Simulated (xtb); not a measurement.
xtb input (GFN1-xTB):

```bash
xtb mol.xyz --gfn 1 --sp --chrg 1 --uhf 0
```
mol.xyz:
```
9

C     -0.04887922     0.02816407     0.01029449
O      0.09072173     1.27310310    -0.27738523
O     -1.23147366    -0.37305957     0.26682771
H     -1.91131900     0.32935391     0.20573748
C      1.05439472    -0.94695257     0.03698835
H      1.93332978    -0.51883307     0.52200439
H      0.74223535    -1.85924173     0.53822897
H      1.32196362    -1.18489202    -0.99951600
H      1.00671254     1.54599575    -0.46569164
```

End of the output:

```
         :::::::::::::::::::::::::::::::::::::::::::::::::::::
         ::                     SUMMARY                     ::
         :::::::::::::::::::::::::::::::::::::::::::::::::::::
         :: total energy             -15.843607569252 Eh    ::
         :: gradient norm              0.022564454384 Eh/a0 ::
         :: HOMO-LUMO gap              5.695696650181 eV    ::
         ::.................................................::
         :: SCC energy               -15.986617154303 Eh    ::
         :: -> electrostatic           0.179613494019 Eh    ::
         :: repulsion energy           0.144995483035 Eh    ::
         :: dispersion energy         -0.001985897984 Eh    ::
         :: halogen bond corr.         0.000000000000 Eh    ::
         :: add. restraining           0.000000000000 Eh    ::
         :: total charge               1.000000000000 e     ::
         :::::::::::::::::::::::::::::::::::::::::::::::::::::

           -------------------------------------------------
          |                Property Printout                |
           -------------------------------------------------

    * Orbital Energies and Occupations

         #    Occupation            Energy/Eh            Energy/eV
      -------------------------------------------------------------
         1        2.0000           -1.1053455             -30.0780
         2        2.0000           -1.0937691             -29.7630
         3        2.0000           -0.9752994             -26.5392
         4        2.0000           -0.9502527             -25.8577
         5        2.0000           -0.9150486             -24.8997
         6        2.0000           -0.9071471             -24.6847
         7        2.0000           -0.8585016             -23.3610
         8        2.0000           -0.8369637             -22.7749
         9        2.0000           -0.8173455             -22.2411
        10        2.0000           -0.7735894             -21.0504
        11        2.0000           -0.7626313             -20.7523
        12        2.0000           -0.7548690             -20.5410 (HOMO)
        13                         -0.5455560             -14.8453 (LUMO)
        14                         -0.3767245             -10.2512
        15                         -0.3494099              -9.5079
        16                         -0.3447758              -9.3818
        17                         -0.2905123              -7.9052
Note: The following floating-point exceptions are signalling: IEEE_DENORMAL
normal termination of xtb
        18                         -0.2770986              -7.5402
        19                         -0.1289177              -3.5080
        20                         -0.0138471              -0.3768
        21                          0.0222508               0.6055
        22                          0.0289498               0.7878
        23                          0.0697054               1.8968
       ...                                ...                  ...
        26                          0.2497476               6.7960
      -------------------------------------------------------------
                  HL-Gap            0.2093130 Eh            5.6957 eV
             Fermi-level           -0.6502125 Eh          -17.6932 eV

  Mulliken/CM5 charges         n(s)   n(p)   n(d)
     1C     0.62221  0.65929   1.002  2.376  0.000
     2O    -0.40834 -0.61276   1.674  4.735  0.000
     3O    -0.38152 -0.58065   1.670  4.711  0.000
     4H     0.45573  0.62832   0.544  0.000  0.000
     5C    -0.11661 -0.25712   1.027  3.090  0.000
     6H     0.11657  0.17093   0.883  0.000  0.000
     7H     0.13251  0.18881   0.867  0.000  0.000
     8H     0.13820  0.19199   0.862  0.000  0.000
     9H     0.44125  0.61119   0.559  0.000  0.000

Wiberg/Mayer (AO) data.
largest (>0.10) Wiberg bond orders for each atom

 ---------------------------------------------------------------------------
     #   Z sym  total        # sym  WBO       # sym  WBO       # sym  WBO
 ---------------------------------------------------------------------------
     1   6 C    3.744 --     3 O    1.350     2 O    1.294     5 C    1.051
     2   8 O    2.250 --     1 C    1.294     9 H    0.792
     3   8 O    2.279 --     1 C    1.350     4 H    0.773
     4   1 H    0.799 --     3 O    0.773
     5   6 C    3.960 --     1 C    1.051     7 H    0.964     6 H    0.950
                             8 H    0.915
     6   1 H    0.985 --     5 C    0.950
     7   1 H    0.981 --     5 C    0.964
     8   1 H    0.980 --     5 C    0.915
     9   1 H    0.813 --     2 O    0.792
 ---------------------------------------------------------------------------

Topologies differ in total number of bonds
Writing topology from bond orders to xtbtopo.mol

 dipole moment from electron density (au)
     X       Y       Z
   0.7270   0.5240  -0.2855  total (Debye):    2.391

           -------------------------------------------------
          | TOTAL ENERGY              -15.843607569252 Eh   |
          | GRADIENT NORM               0.022564454384 Eh/α |
          | HOMO-LUMO GAP               5.695696650181 eV   |
           -------------------------------------------------

------------------------------------------------------------------------
------------------------------------------------------------------------
 total:
 SCF:
```
